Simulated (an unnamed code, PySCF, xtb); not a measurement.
Dimer: HF (SMILES F) (first 2 atoms) with CH4 (SMILES C); geometry from B3LYP-D3(BJ)/def2-TZVP.
(charge 0, multiplicity 1):
```xyz
7

F     -0.30931    -0.02403    -0.31729
H     -0.24904    -0.01130     0.60756
C     -0.04126    -0.03220     2.89107
H     -0.24454     0.98417     2.55128
H      0.03616    -0.02558     3.97673
H     -0.85613    -0.69794     2.60418
H      0.90164    -0.38841     2.47512
```

Counterpoise-corrected where a basis set is named; no monomer relaxation. Rows marked so take none.

Cores are frozen in the correlated methods. Rows in 6-31G* carry no dispersion term and start afresh at each structure (6-31G* with six Cartesian d functions).

Run with the unnamed code (Gaussian basis) for Hartree–Fock, density functionals and correlated methods; PySCF for 6-31G* rows, M06-2X, the dispersion terms; xtb for the GFN methods. Values without a source in brackets are computed.

| level | interaction energy (kJ/mol) |
|---|---|
| GFN2-xTB | -10.1 |
| HF/6-31G* (no counterpoise) | -1.3 |
| HF/aug-cc-pVQZ | -0.9 |
| revPBE-D4/def2-TZVPPD | -5.8 |
| r2SCAN-D3(BJ)/def2-TZVPPD | -9.1 |
| M06-2X/def2-TZVPPD | -8.3 |
| CAM-B3LYP/def2-TZVPPD | -6.5 |
| wB97X-V/def2-TZVPPD | [?] |
| CCSD/aug-cc-pVTZ | -5.7 |

Task: Fill in the missing entries.

Result: 
- wB97X-V/def2-TZVPPD, interaction energy (kJ/mol): -7.2

The unnamed code is a quantum-chemistry and plane-wave program.
